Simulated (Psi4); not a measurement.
# DSD-PBEP86/6-31G(d) (density fitting for correlation, spherical functions) run of C2HClF2 (SMILES FC(F)=CCl), part 2 of 2

Psi4 1.11. Earlier steps stand in the parts before.

### Step 3. The distorted shape at the same level

File calc.inp:

```
memory 2.2 GB

molecule molecule1 {
  0 1
  F      0.973904    -0.988707     1.388073
  C      0.340544    -0.740527     0.266403
  F      0.265404    -1.810947    -0.476697
  C     -0.218360     0.626770    -0.086550
  Cl    -1.039010     0.926430    -1.552100
  H     -0.103800     1.452000     0.598970
  symmetry c1
  no_reorient
  no_com
}

set puream true
set e_convergence 1e-09
set d_convergence 1e-08
set scf_type pk
set dft_radial_points 99
set dft_spherical_points 590
set num_frozen_docc 9

energy('dsd-pbep86/6-31G*')
```

Run with:

```
$ psi4 -i calc.inp -o calc.out -n 1
```

calc.out:

```text
Psi4 1.11 release

   => Loading Basis Set <=

    Name: 6-31G*
    Role: ORBITAL
    Keyword: BASIS

         ---------------------------------------------------------
                                   SCF
                              RKS Reference
                        1 Threads,   2098 MiB Core
         ---------------------------------------------------------

  ==> Geometry <==

    Molecular point group: c1
    Full point group: C1

    Geometry (in Angstrom), charge = 0, multiplicity = 1:

       Center              X                  Y                   Z               Mass
    ------------   -----------------  -----------------  -----------------  -----------------
         F            0.973904000000    -0.988707000000     1.388073000000    18.998403162730
         C            0.340544000000    -0.740527000000     0.266403000000    12.000000000000
         F            0.265404000000    -1.810947000000    -0.476697000000    18.998403162730
         C           -0.218360000000     0.626770000000    -0.086550000000    12.000000000000
         CL          -1.039010000000     0.926430000000    -1.552100000000    34.968852682000
         H           -0.103800000000     1.452000000000     0.598970000000     1.007825032230

  Running in c1 symmetry.

  Rotational constants: A =      0.26218  B =      0.06865  C =      0.05440 [cm^-1]
  Rotational constants: A =   7859.81370  B =   2058.07064  C =   1630.99823 [MHz]
  Nuclear repulsion =  206.006429487950044

  Charge       = 0
  Multiplicity = 1
  Electrons    = 48
  Nalpha       = 24
  Nbeta        = 24

  ==> Algorithm <==

  SCF Algorithm Type is PK.
  DIIS enabled.
  MOM disabled.
  Fractional occupation disabled.
  Guess Type is SAD.
  Energy threshold   = 1.00e-09
  Density threshold  = 1.00e-08
  Integral threshold = 1.00e-12

  ==> Primary Basis <==

  Basis Set: 6-31G*
    Blend: 6-31G*
    Number of shells: 34
    Number of basis functions: 76
    Number of Cartesian functions: 81
    Spherical Harmonics?: true
    Max angular momentum: 2

  ==> DFT Potential <==

   => LibXC <=

    Version 7.1.2

   => Composite Functional: DSD-PBEP86 <=

    DSD-PBEP86 SCS Double Hybrid XC Functional (not dispersion corrected)

    Deriv               =              1
    GGA                 =           TRUE
    Meta                =          FALSE

    Exchange Hybrid     =           TRUE
    MP2 Hybrid          =           TRUE

   => Exchange Functionals <=

    0.2800     XC_GGA_X_PBE

   => Exact (HF) Exchange <=

    0.7200               HF

   => Correlation Functionals <=

    0.4400     XC_GGA_C_P86

   => MP2 Correlation <=

    MP2 SCS Hybrid      =           TRUE
    MP2 OS Alpha        =       0.510000
    MP2 SS Alpha        =       0.360000

   => LibXC Density Thresholds  <==

    XC_GGA_C_P86:  1.00E-15
    XC_GGA_X_PBE:  1.00E-15

   => Molecular Quadrature <=

    Radial Scheme          =       TREUTLER
    Pruning Scheme         =           NONE
    Nuclear Scheme         =       TREUTLER

    Blocking Scheme        =         OCTREE
    BS radius alpha        =              1
    Pruning alpha          =              1
    Radial Points          =             99
    Spherical Points       =            590
    Total Points           =         329172
    Total Blocks           =           2447
    Max Points             =            256
    Max Functions          =             74
    Weights Tolerance      =       1.00E-15

  ==> Integral Setup <==

  Using in-core PK algorithm.
   Calculation information:
      Number of atoms:                   6
      Number of AO shells:              34
      Number of primitives:             91
      Number of atomic orbitals:        81
      Number of basis functions:        76

      Integral cutoff                 1.00e-12
      Number of threads:                 1

  Performing in-core PK
  Using 8564402 doubles for integral storage.
  We computed 154530 shell quartets total.
  Whereas there are 177310 unique shell quartets.

  ==> DiskJK: Disk-Based J/K Matrices <==

    J tasked:                  Yes
    K tasked:                  Yes
    wK tasked:                  No
    Memory [MiB]:              984
    Schwarz Cutoff:          1E-12

  Cached 100.0% of DFT collocation blocks in 0.576 [GiB].

  Minimum eigenvalue in the overlap matrix is 7.8914653002E-03.
  Reciprocal condition number of the overlap matrix is 1.9483432615E-03.
    Using symmetric orthogonalization.

  ==> Pre-Iterations <==

  SCF Guess: Superposition of Atomic Densities via on-the-fly atomic UHF (no occupation information).

   -------------------------
    Irrep   Nso     Nmo
   -------------------------
     A         76      76
   -------------------------
    Total      76      76
   -------------------------

  ==> Iterations <==

                        Total Energy        Delta E     RMS |[F,P]|

   @RKS iter SAD:  -734.82572628195828   -7.34826e+02   0.00000e+00
   @RKS iter   1:  -735.29867531090338   -4.72949e-01   5.21617e-03 DIIS/ADIIS
   @RKS iter   2:  -735.31327033295383   -1.45950e-02   4.83000e-03 DIIS/ADIIS
   @RKS iter   3:  -735.37144238727262   -5.81721e-02   5.15395e-04 DIIS/ADIIS
   @RKS iter   4:  -735.37229304978712   -8.50663e-04   2.57004e-04 DIIS/ADIIS
   @RKS iter   5:  -735.37247424570535   -1.81196e-04   5.71557e-05 DIIS
   @RKS iter   6:  -735.37248771618295   -1.34705e-05   1.22526e-05 DIIS
   @RKS iter   7:  -735.37248865262086   -9.36438e-07   3.00419e-06 DIIS
   @RKS iter   8:  -735.37248871452982   -6.19090e-08   1.25642e-06 DIIS
   @RKS iter   9:  -735.37248872213434   -7.60451e-09   5.30834e-07 DIIS
   @RKS iter  10:  -735.37248872372095   -1.58661e-09   1.92685e-07 DIIS
   @RKS iter  11:  -735.37248872386806   -1.47111e-10   6.39546e-08 DIIS
   @RKS iter  12:  -735.37248872388545   -1.73941e-11   1.08898e-08 DIIS
   @RKS iter  13:  -735.37248872388579   -3.41061e-13   2.52406e-09 DIIS
  Energy and wave function converged.

  ==> Post-Iterations <==

   Electrons on quadrature grid:
      Ntotal   =   47.9999998512 ; deviation = -1.488e-07

    Orbital Energies [Eh]
    ---------------------

    Doubly Occupied:

       1A   -103.687434     2A    -25.811919     3A    -25.809979
       4A    -11.099574     5A    -10.958448     6A    -10.200547
       7A     -7.767315     8A     -7.761232     9A     -7.761156
      10A     -1.592316    11A     -1.527529    12A     -1.075967
      13A     -0.913718    14A     -0.811354    15A     -0.747837
      16A     -0.702369    17A     -0.696314    18A     -0.626665
      19A     -0.608572    20A     -0.583462    21A     -0.550631
      22A     -0.471767    23A     -0.423049    24A     -0.308070

    Virtual:

      25A      0.066897    26A      0.134271    27A      0.202913
      28A      0.249750    29A      0.329896    30A      0.386753
      31A      0.480775    32A      0.556893    33A      0.558374
      34A      0.566512    35A      0.619941    36A      0.652912
      37A      0.675265    38A      0.706685    39A      0.741282
      40A      0.887389    41A      0.947369    42A      1.010560
      43A      1.018673    44A      1.029950    45A      1.041461
      46A      1.134620    47A      1.237057    48A      1.280031
      49A      1.329529    50A      1.342951    51A      1.403101
      52A      1.426117    53A      1.514084    54A      1.560826
      55A      1.563488    56A      1.565252    57A      1.758483
      58A      1.835428    59A      1.907691    60A      1.939581
      61A      1.942354    62A      1.995102    63A      2.132671
      64A      2.156962    65A      2.179061    66A      2.193120
      67A      2.220072    68A      2.320042    69A      2.327753
      70A      2.566710    71A      2.659126    72A      2.717780
      73A      2.822964    74A      3.129302    75A      3.275924
      76A      3.284349

    Final Occupation by Irrep:
              A
    DOCC [    24 ]
    NA   [    24 ]
    NB   [    24 ]

  @RKS Final Energy:  -735.37248872388579

   => Energetics <=

    Nuclear Repulsion Energy =            206.0064294879500437
    One-Electron Energy =               -1425.5808466019545904
    Two-Electron Energy =                 501.3186243587032322
    DFT Exchange-Correlation Energy =     -17.1166959685844802
    Empirical Dispersion Energy =           0.0000000000000000
    VV10 Nonlocal Energy =                  0.0000000000000000
    Total Energy =                       -735.3724887238857946

Computation Completed

Properties will be evaluated at   0.000000,   0.000000,   0.000000 [a0]

Properties computed using the SCF density matrix

 Multipole Moments:

 ------------------------------------------------------------------------------------
     Multipole            Electronic (a.u.)      Nuclear  (a.u.)        Total (a.u.)
 ------------------------------------------------------------------------------------

 L = 1.  Multiply by 2.5417464519 to convert [e a0] to [Debye]
 Dipole X            :         11.2568586          -11.1117673            0.1450913
 Dipole Y            :         16.5440489          -16.3992663            0.1447826
 Dipole Z            :         31.5591756          -31.1903606            0.3688151
 Magnitude           :                                                    0.4219456

 ------------------------------------------------------------------------------------

	total time  =         11 seconds =       0.18 minutes

   => Loading Basis Set <=

    Name: (6-31G* AUX)
    Role: RIFIT
    Keyword: DF_BASIS_MP2

	 --------------------------------------------------------
	                          DF-MP2
	      2nd-Order Density-Fitted Moller-Plesset Theory
	              RMP2 Wavefunction,   1 Threads

	 --------------------------------------------------------

   => Auxiliary Basis Set <=

  Basis Set: (6-31G* AUX)
    Blend: CC-PVDZ-RI
    Number of shells: 102
    Number of basis functions: 314
    Number of Cartesian functions: 369
    Spherical Harmonics?: true
    Max angular momentum: 3

	 --------------------------------------------------------
	                 NBF =    76, NAUX =   314
	 --------------------------------------------------------
	   CLASS    FOCC     OCC    AOCC    AVIR     VIR    FVIR
	   PAIRS       9      24      15      52      52       0
	 --------------------------------------------------------

	-----------------------------------------------------------
	 ==================> DF-MP2 Energies <====================
	-----------------------------------------------------------
	 Reference Energy          =    -735.3724887238857946 [Eh]
	 Singles Energy            =      -0.0000000000000000 [Eh]
	 Same-Spin Energy          =      -0.2241897704143953 [Eh]
	 Opposite-Spin Energy      =      -0.5929696911043000 [Eh]
	 Correlation Energy        =      -0.8171594615186952 [Eh]
	 Total Energy              =    -736.1896481854045078 [Eh]
	-----------------------------------------------------------
	 ================> DF-SCS-MP2 Energies <==================
	-----------------------------------------------------------
	 SCS Same-Spin Scale       =       0.3600000000000000 [-]
	 SCS Opposite-Spin Scale   =       0.5100000000000000 [-]
	 SCS Same-Spin Energy      =      -0.0807083173491823 [Eh]
	 SCS Opposite-Spin Energy  =      -0.3024145424631930 [Eh]
	 SCS Correlation Energy    =      -0.7862935527966251 [Eh]
	 SCS Total Energy          =    -736.1587822766824729 [Eh]
	-----------------------------------------------------------

    DSD-PBEP86 Energy Summary
    -------------------------
    DFT Reference Energy                  =  -735.3724887238857946
    Scaled MP2 Correlation                =    -0.3831228598123753
    @Final double-hybrid DFT total energy =  -735.7556115836981689

	total time  =          1 seconds =       0.02 minutes

    Psi4 run time: 0:00:12.42
```

Wall time 15 s (1 thread of Intel Xeon at 2.50GHz (Skylake/Cascade Lake), shared host); peak memory 0.88 GiB.

### Step 4. Outcome

This closing draws on all 2 parts.

At DSD-PBEP86/6-31G* (density fitting for correlation, spherical functions), 9 core orbitals frozen:

```
                                                         quantity          value
                                        first shape: total energy  -735.78510 Eh
                   first shape: HOMO energy (SCF part's orbitals)       -9.22 eV
                   first shape: LUMO energy (SCF part's orbitals)        3.06 eV
                 first shape: HOMO–LUMO gap (SCF part's orbitals)       12.27 eV
                                    distorted shape: total energy  -735.75561 Eh
               distorted shape: HOMO energy (SCF part's orbitals)       -8.38 eV
               distorted shape: LUMO energy (SCF part's orbitals)        1.82 eV
             distorted shape: HOMO–LUMO gap (SCF part's orbitals)       10.20 eV
energy change with the C2–C4 bond stretched from 1.321 to 1.519 Å       0.802 eV
```

In words: With the C2–C4 bond stretched from 1.321 to 1.519 Å the energy rises by 0.80 eV (77.4 kJ/mol). The first shape isn't relaxed at this level, so the change isn't measured from a minimum.
